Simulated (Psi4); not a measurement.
**SiH2O (oxosilane): CCSD(T)/cc-pCVDZ**

Aim: the vertical ionisation energy of SiH2O (oxosilane) at CCSD(T)/cc-pCVDZ, from 2 runs. Input form: a Python script.

Program for the calculation: Psi4 1.11.

## (1) The system as given

SiH2O has 4 atoms, charge 0, and is taken as a singlet. SMILES: `O=[SiH2]`. The shape is that of a PBE0-D4/def2-TZVP optimisation.

Bond lengths: O1–Si2 1.516 Å, Si2–H3 1.485 Å, Si2–H4 1.486 Å. Angles: O1–Si2–H3 124.0°, O1–Si2–H4 124.0°, H3–Si2–H4 111.9°.

## (2) A single-point energy at CCSD(T)/cc-pCVDZ

The input, job.py:

```python
import psi4

psi4.set_memory('1600 MB')
psi4.set_num_threads(1)
psi4.core.set_output_file('psi4.out', False)

mol = psi4.geometry("""
0 1
O     -0.53517044     0.78140175     2.77695254
Si    -0.01266117     0.01851932     0.06595144
H      0.83129052    -2.54357136    -0.71091497
H     -0.28345892     1.74365030    -2.13217799
units bohr
symmetry c1
""")

options = {'basis': 'cc-pCVDZ', 'reference': 'rhf', 'puream': True, 'scf_type': 'pk', 'num_frozen_docc': 1}
psi4.set_options(options)

energy_value = psi4.energy("ccsd(t)", molecule=mol)
print(f'total energy {energy_value:.8f} hartree = {energy_value * 27.211386:.5f} eV')
for k, v in sorted(psi4.core.scalar_variables().items()):
    print(f'{k:45s} {v:18.10f}')
```

Command:

```console
python job.py
```

psi4.out:

```text
[...]
  Running in c1 symmetry.
[...]
  Nuclear repulsion =   52.484790023665980
[...]
  Multiplicity = 1
[...]
  Nalpha       = 12
  Nbeta        = 12
[...]
    Number of basis functions: 55
[...]
   @RHF iter   1:  -364.77582416747208   -6.83785e-01   1.06435e-02 ADIIS/DIIS
[...]
   @RHF iter  12:  -364.92806152877682   -8.52651e-13   1.35710e-09 DIIS
[...]
    Orbital Energies [Eh]
    ---------------------
    Doubly Occupied:
       1A    -68.840517     2A    -20.513359     3A     -6.187351
       4A     -4.294025     5A     -4.293566     6A     -4.291335
       7A     -1.249194     8A     -0.701260     9A     -0.549348
      10A     -0.520282    11A     -0.449352    12A     -0.436820
[...]
  @RHF Final Energy:  -364.92806152877682
   => Energetics <=
    Nuclear Repulsion Energy =             52.4847900236659797
    One-Electron Energy =                -610.1728855853228879
    Two-Electron Energy =                 192.7600340328800996
    Total Energy =                       -364.9280615287768796
[...]
 Multipole Moments:
 ------------------------------------------------------------------------------------
     Multipole            Electronic (a.u.)      Nuclear  (a.u.)        Total (a.u.)
 ------------------------------------------------------------------------------------
 L = 1.  Multiply by 2.5417464519 to convert [e a0] to [Debye]
 Dipole X            :         -0.1561332            0.4532372            0.2971040
 Dipole Y            :          0.2280297           -0.6618064           -0.4337766
 Dipole Z            :          0.8109332           -2.3521705           -1.5412374
 Magnitude           :                                                    1.6284488
[...]
      * MP2 total energy                      = -365.453218832363405
[...]
      * CCSD total energy                     = -365.469939633865692
[...]
      * CCSD(T) total energy                  = -365.480932266069999
```

Standard output:

```text
total energy -365.48093227 hartree = -9945.24272 eV
(T) CORRECTION ENERGY                              -0.0109926322
CC D1 DIAGNOSTIC                                    0.0743202585
CC D2 DIAGNOSTIC                                    0.1679601924
CC NEW D1 DIAGNOSTIC                                0.0743202585
CC T1 DIAGNOSTIC                                    0.0187310307
CCSD CORRELATION ENERGY                            -0.5418781051
CCSD DOUBLES ENERGY                                -0.5418781051
CCSD ITERATIONS                                    15.0000000000
CCSD OPPOSITE-SPIN CORRELATION ENERGY              -0.4245314814
CCSD SAME-SPIN CORRELATION ENERGY                  -0.1173466237
CCSD SINGLES ENERGY                                 0.0000000000
CCSD TOTAL ENERGY                                -365.4699396339
CCSD(T) CORRELATION ENERGY                         -0.5528707373
CCSD(T) TOTAL ENERGY                             -365.4809322661
CURRENT CORRELATION ENERGY                         -0.5528707373
CURRENT ENERGY                                   -365.4809322661
CURRENT REFERENCE ENERGY                         -364.9280615288
DD SOLVATION ENERGY                                 0.0000000000
HF KINETIC ENERGY                                 364.8154414073
HF POTENTIAL ENERGY                              -729.7435029360
HF TOTAL ENERGY                                  -364.9280615288
HF VIRIAL RATIO                                     2.0003087044
MP2 CORRELATION ENERGY                             -0.5251573036
MP2 DOUBLES ENERGY                                 -0.5251573036
MP2 OPPOSITE-SPIN CORRELATION ENERGY               -0.3954383562
MP2 SAME-SPIN CORRELATION ENERGY                   -0.1297189474
MP2 SINGLES ENERGY                                 -0.0000000000
MP2 TOTAL ENERGY                                 -365.4532188324
NUCLEAR REPULSION ENERGY                           52.4847900237
ONE-ELECTRON ENERGY                              -610.1728855853
PCM POLARIZATION ENERGY                             0.0000000000
PE ENERGY                                           0.0000000000
SCF ITERATION ENERGY                             -364.9280615288
SCF ITERATIONS                                     12.0000000000
SCF TOTAL ENERGY                                 -364.9280615288
TWO-ELECTRON ENERGY                               192.7600340329
```

It took 16 s on 1 thread of Intel Xeon Platinum 8488C (Sapphire Rapids), shared host; peak memory 0.3 GiB.

## (3) The doublet cation

The input, h2osi.py:

```python
import psi4

psi4.set_memory(1600000000)
psi4.set_num_threads(1)
psi4.core.set_output_file('psi4.out', False)

mol = psi4.geometry("""
1 2
O     -0.53517044     0.78140175     2.77695254
Si    -0.01266117     0.01851932     0.06595144
H      0.83129052    -2.54357136    -0.71091497
H     -0.28345892     1.74365030    -2.13217799
units bohr
symmetry c1
""")

psi4.set_options({
    'basis': 'cc-pCVDZ',
    'reference': 'uhf',
    'puream': True,
    'scf_type': 'pk',
    'num_frozen_docc': 1,
    'maxiter': 100,
})

result = psi4.energy("ccsd(t)")
print('E =', round(result, 9))
for k, v in sorted(psi4.core.scalar_variables().items()):
    print(f'{k:45s} {v:18.10f}')
```

Command:

```console
python h2osi.py
```

psi4.out:

```text
[...]
  Running in c1 symmetry.
[...]
  Nuclear repulsion =   52.484790023665980
[...]
  Multiplicity = 2
[...]
  Nalpha       = 12
  Nbeta        = 11
[...]
    Number of basis functions: 55
[...]
   @UHF iter   1:  -364.32548924187989   -2.33450e-01   1.00509e-02 ADIIS/DIIS
[...]
   @UHF iter  16:  -364.59989275096183   -6.30962e-12   9.44391e-09 DIIS
[...]
   @S^2 Observed:                7.606225383E-01
[...]
    Orbital Energies [Eh]
    ---------------------
    Alpha Occupied:
       1A    -69.148053     2A    -20.939224     3A     -6.495796
       4A     -4.603087     5A     -4.600518     6A     -4.598385
       7A     -1.714046     8A     -1.009004     9A     -0.981833
      10A     -0.885794    11A     -0.882136    12A     -0.771463
    Alpha Virtual:
      13A     -0.210565    14A     -0.115983    15A     -0.053743
      16A     -0.000481    17A      0.115476    18A      0.152950
      19A      0.207144    20A      0.216918    21A      0.261400
      22A      0.330085    23A      0.332807    24A      0.368657
      25A      0.547448    26A      0.691389    27A      0.857333
[...]
  @UHF Final Energy:  -364.59989275096183
   => Energetics <=
    Nuclear Repulsion Energy =             52.4847900236659797
    One-Electron Energy =                -602.1854027980408546
    Two-Electron Energy =                 185.1007200234130607
    Total Energy =                       -364.5998927509618852
  UHF NO Occupations:
  HONO-2 :   10  A 1.9985522
  HONO-1 :   11  A 1.9979669
  HONO-0 :   12  A 1.0000000
  LUNO+0 :   13  A 0.0020331
  LUNO+1 :   14  A 0.0014478
[...]
 Multipole Moments:
 ------------------------------------------------------------------------------------
     Multipole            Electronic (a.u.)      Nuclear  (a.u.)        Total (a.u.)
 ------------------------------------------------------------------------------------
 L = 1.  Multiply by 2.5417464519 to convert [e a0] to [Debye]
 Dipole X            :         -0.2070584            0.4532372            0.2461788
 Dipole Y            :          0.3024069           -0.6618064           -0.3593994
 Dipole Z            :          1.0750563           -2.3521705           -1.2771142
 Magnitude           :                                                    1.3493675
[...]
      * MP2 total energy                      = -365.052530747751234
[...]
      * CCSD total energy                     = -365.087221945524618
[...]
      * CCSD(T) total energy                     = -365.094329422772262
```

It took 40 s on 1 thread of Intel Xeon Platinum 8488C (Sapphire Rapids), shared host; peak memory 0.3 GiB.

## (4) Results

At CCSD(T)/cc-pCVDZ, 1 core orbital frozen:

```
                                                                  quantity          value
                                               singlet SiH2O: total energy  -365.48093 Eh
                        singlet SiH2O: HOMO energy (Hartree–Fock orbitals)      -11.89 eV
                        singlet SiH2O: LUMO energy (Hartree–Fock orbitals)        1.41 eV
                      singlet SiH2O: HOMO–LUMO gap (Hartree–Fock orbitals)       13.30 eV
                 singlet SiH2O: correlation energy (1 core orbital frozen)     -552.9 mEh
                                             singlet SiH2O: (T) correction     -10.99 mEh
                                              singlet SiH2O: T1 diagnostic          0.019
                                              doublet cation: total energy  -365.09433 Eh
doublet cation: HOMO energy (Hartree–Fock orbitals) (highest over α and β)      -20.99 eV
 doublet cation: LUMO energy (Hartree–Fock orbitals) (lowest over α and β)       -6.76 eV
                doublet cation: correlation energy (1 core orbital frozen)     -494.4 mEh
                                            doublet cation: (T) correction      -7.11 mEh
                         doublet cation: ⟨S²⟩ of the reference determinant          0.761
                                             doublet cation: T1 diagnostic          0.035
                        vertical ionisation energy (to the doublet cation)      10.520 eV
```

What this shows: Removing an electron at fixed nuclei costs 10.52 eV (243 kcal/mol). The triples (singlet SiH2O) make up 2.0 % of the correlation energy. The triples (doublet cation) make up 1.4 % of the correlation energy.
